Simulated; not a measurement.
Molecular dynamics of AlClH3N

Input file:

```yaml
crystal:
  periodic: [false, false, false]
  atoms:
    - { symbol: Al, position_ang: [0.2196, 0.5048, 0.577] }
    - { symbol: H, position_ang: [1.2496, -0.6397, -0.7018] }
    - { symbol: "N", position_ang: [-0.9151, -0.3324, -0.3915] }
    - { symbol: H, position_ang: [0.2802, -0.7485, -0.8452] }
    - { symbol: Cl, position_ang: [1.0505, 1.7225, 1.9709] }
    - { symbol: H, position_ang: [-1.8849, -0.5066, -0.6094] }
magnetization:
  spin_polarized: true
basis:
  gaussian: { orbitals: def2-SVP }
hamiltonian:
  xc: revpbe
  dispersion: d4
md:
  timestep: 0.5
  n_steps: 150
  ensemble: nve
  temperature: 300.0
  initial_velocities: maxwell_boltzmann
  seed: 772482
```

Command:

```bash
$ dft run input.yaml --threads 1 --pin off --max-ram 2048MiB --backend cpu --events-out ev --progress --plain --runs-dir out
```

It starts from a rough guess of a transition structure, not a stationary point.

Output, in part (step lines, the closing report, with atoms numbered from 0):

```
md step     0: t =     0.00 fs  T =   300.0 K  F+E_penalty+E_count = -20647.06304019 eV  E_kin = 0.155112 eV  conserved = -20646.90792819 eV  (30 SCF iters)
[... lines left out ...]
Total energy: -20648.08839832 eV, -758.8032528612 hartree
Atom 0 at     0.803854     0.315969     0.341550 Å, force    -1.102669    -2.229773    -3.132109 eV/Å
Atom 1 at     2.226904    -0.066818    -0.439660 Å, force    -0.906697     0.028516     0.338723 eV/Å
Atom 2 at    -1.080145     0.201823     0.262172 Å, force     1.811575    -2.276215    -3.651789 eV/Å
Atom 3 at    -1.635313    -0.301613    -0.619842 Å, force     0.879776     2.005921     3.775629 eV/Å
Atom 4 at     0.678955     1.591100     1.827780 Å, force     1.041846     3.044628     3.743274 eV/Å
Atom 5 at    -1.225483     0.725845     1.155499 Å, force    -1.723831    -0.573077    -1.073728 eV/Å
Dipole moment:    -0.074691    -0.238970    -0.236356 e Å
```

The steps, from the saved trajectory:

```
time (fs)  T (K)  potential energy less start (eV)  conserved less start (meV/atom)
      0.0    300                             0.000                             0.00
      2.5    491                            -0.099                            -0.07
      5.0   1138                            -0.433                             0.12
      7.5   2649                            -1.219                            -0.82
     10.0   3785                            -1.804                            -0.40
     12.5   3870                            -1.850                            -0.72
     15.0   2473                            -1.122                             0.23
     17.5   3210                            -1.510                            -0.93
     20.0   2271                            -1.013                             1.05
     22.5   2976                            -1.392                            -1.41
     25.0   1812                            -0.780                             0.25
     27.5   2841                            -1.320                            -0.98
     30.0   2274                            -1.012                             1.50
     32.5   3594                            -1.710                            -1.18
     35.0   3092                            -1.444                            -0.01
     37.5   3983                            -1.911                            -1.09
     40.0   2440                            -1.098                             1.32
     42.5   3530                            -1.679                            -1.57
     45.0   2995                            -1.393                             0.14
     47.5   4136                            -1.988                            -0.71
     50.0   3469                            -1.642                            -0.65
     52.5   3182                            -1.499                            -1.42
     55.0   2963                            -1.377                            -0.08
     57.5   3730                            -1.775                            -0.33
     60.0   4113                            -1.977                            -0.86
     62.5   3556                            -1.688                            -0.79
     65.0   3143                            -1.470                             0.03
     67.5   4010                            -1.921                            -0.44
     70.0   4240                            -2.046                            -1.57
     72.5   3802                            -1.822                            -1.82
     75.0   2282                            -1.025                            -0.08
```

All steps were run. The conserved energy stayed within 2.4 meV per atom of its start (net change -0.08 meV per atom), so the integration is sound. The system heated up, since it started high on the potential surface and ran downhill. A run of 0.075 ps of so small a system gives no equilibrium averages. The orbitals stay closed-shell, which can raise the energy where a bond breaks towards radicals; this wasn't checked here.

The step under study would form H2–H4 and break Al1–H2, N3–H4. These pairs go: H2–H4 0.99 → 3.87 Å, Al1–H2 2.00 → 1.67 Å, N3–H4 1.34 → 1.16 Å. In the last frame they stand as before the step (other bonds may differ from the relaxed reactants and products). Also parted: Al1–H4 1.90 → 2.69 Å. It ends as one piece, AlClH3N. Pairs count as bonded within 1.25 times the sum of covalent radii (0.12 Å more for H–H).

Last frame:

```xyz
6
Properties=species:S:1:pos:R:3
Al 0.804 0.316 0.342
H 2.227 -0.067 -0.440
N -1.080 0.202 0.262
H -1.635 -0.302 -0.620
Cl 0.679 1.591 1.828
H -1.226 0.726 1.155
```

The run took 3.8 min on 1 thread of Intel(R) Xeon(R) Platinum 8488C (Sapphire Rapids), with other jobs on the host, peak memory 0.14 GiB.
